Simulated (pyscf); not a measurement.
**Routes from H₃C–CH₃ + Cl•**

Candidate steps break at most two bonds and form at most two. Each was searched with GFN2-xTB (tblite) first. Structures and frequencies: ωB97X-D3(BJ)/def2-SVP in PySCF. Correlated levels are frozen-core, on RHF or UHF. ΔMP2 is the change of the MP2 total energy from the triple- to the quadruple-zeta basis. Energies: CCSD(T)/def2-TZVPP + ΔMP2(QZVPP), kcal/mol, from the separated reactants, doublet surface; ΔG‡ with ideal gas, 1 atm, RRHO with modes under 100 cm⁻¹ raised to 100, one conformer, R ln 2 for chiral ones without a mode under 150 cm⁻¹.

```json
[
 {"products": "•H₂C–CH₃ + HCl", "type": "hydrogen abstraction", "ΔE‡": "2.7", "ΔE": "+2.4", "ΔG‡ 298 K": "3.3", "ΔG‡ 900 K": "14.4", "ν‡ (cm⁻¹)": "865i"},
 {"products": "H₃C–Cl + CH₃•", "type": "substitution at C", "ΔE‡": "34.9", "ΔE": "+10.2", "ΔG‡ 298 K": "39.1", "ΔG‡ 900 K": "51.6", "ν‡ (cm⁻¹)": "958i"},
 {"products": "H₃C–CH₂–Cl + H•", "type": "substitution at C", "ΔE‡": "42.8", "ΔE": "+21.4", "ΔG‡ 298 K": "44.9", "ΔG‡ 900 K": "58.0", "ν‡ (cm⁻¹)": "1430i"}
]
```

Row 1: On the product side the descent ends in a complex, 4.3 kcal/mol under the separated species and 1.9 kcal/mol under the saddle at ωB97X-D3(BJ)/def2-TZVP. 

Candidates for which no direct saddle was found, with how the search ended (this doesn't prove that none exists):
- •H₂C–Cl + CH₄: search ended on a saddle between other species

Plain bond fissions and candidates not yet searched are not listed, and one of them may be faster. Each barrier is that of the saddle found; lower ones may exist. The CCSD(T) − MP2 part came from the unnamed code, without density fitting, on the same reference. A UHF reference is spin-contaminated (<S²> up to 0.85), which harms MP2 most. Left out: orbital degeneracy and the spin-orbit lowering of Cl.
